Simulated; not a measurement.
A nudged elastic band was laid between two geometries of C$_{2}$H$_{6}$FNOS (12 atoms, charge 0, multiplicity 1).

Computed with RKS LDA/6-31G.

```json
{"movable images": "9", "climbing image": "yes", "spring": "5.0 eV/Å²", "optimiser": "quadratic models (default)", "start path": "IDPP", "force threshold": "0.05 eV/Å", "iteration limit": "33", "end points": "relaxed"}
```

Initial state:

```xyz
12
Properties=species:S:1:pos:R:3
N -1.455 -0.443 0.894
C -0.463 0.278 0.267
O -1.003 0.896 -0.850
F 0.079 1.365 1.131
C 0.775 -0.539 -0.029
S 2.025 0.590 -0.868
H -2.399 -0.066 0.837
H -1.216 -1.020 1.695
H -0.265 1.416 -1.279
H 1.223 -0.921 0.903
H 0.520 -1.372 -0.702
H 2.257 -0.240 -1.963
```

Final state:

```xyz
12
Properties=species:S:1:pos:R:3
N -1.456 -0.443 0.892
C -0.463 0.277 0.267
O -1.001 0.898 -0.850
F 0.079 1.365 1.132
C 0.775 -0.539 -0.028
S 2.027 0.588 -0.868
H -1.218 -1.024 1.691
H -2.401 -0.066 0.838
H -0.261 1.418 -1.277
H 1.222 -0.918 0.905
H 0.521 -1.374 -0.699
H 2.253 -0.237 -1.968
```

(1) Which bonds break or form, and what moves?

(2) What energy profile does the band end with?

(3) What is the geometry of the highest image?

(4) What are the harmonic wavenumbers there?

Answers

(1) No bond is made or broken. The dihedral H7–N1–C2–F4 goes from 85 to -67°. The two ends are copies of one structure, up to a mirror image or an exchange of like atoms.

(2) The run converged. The highest image is number 5 of 0 to 10, 4.0 kcal/mol above the ends, which have the same energy within 2 meV. A vibrational analysis at the climbing image gives one clearly imaginary mode, 130i cm⁻¹: a first-order saddle point. Limits of this set-up: no polarisation functions.

| image | path coordinate (Å) | energy (kcal/mol) | dihedral H7–N1–C2–F4 (°) |
| --- | --- | --- | --- |
| 0 | 0.00 | 0.0 | 85 |
| 1 | 0.38 | 0.5 | 99 |
| 2 | 0.76 | 1.7 | 116 |
| 3 | 1.14 | 3.0 | 134 |
| 4 | 1.52 | 3.8 | 150 |
| 5 | 1.90 | 4.0 | 166 |
| 6 | 2.32 | 3.9 | -175 |
| 7 | 2.74 | 3.5 | -151 |
| 8 | 3.15 | 2.2 | -121 |
| 9 | 3.57 | 0.6 | -90 |
| 10 | 3.99 | 0.0 | -67 |

(3) 
```xyz
12
Properties=species:S:1:pos:R:3
N -1.339 -0.466 1.066
C -0.341 0.290 0.426
O -0.882 1.169 -0.514
F 0.302 1.055 1.462
C 0.746 -0.591 -0.154
S 2.005 0.466 -1.082
H -2.032 -0.893 0.450
H -1.712 -0.035 1.912
H -0.125 1.570 -1.036
H 1.256 -1.116 0.667
H 0.309 -1.326 -0.851
H 1.888 -0.178 -2.311
```

(4) 130i, 86, 207, 237, 341, 358, 437, 488, 537, 613, 647, 723, 761, 834, 872, 962, 1089, 1150, 1222, 1233, 1294, 1406, 1437, 1603, 2442, 3053, 3136, 3326, 3498, 3626 cm⁻¹.

The run took 3.2 min on 1 thread of Arm Neoverse V2, on a shared host, peak memory 0.13 GiB.
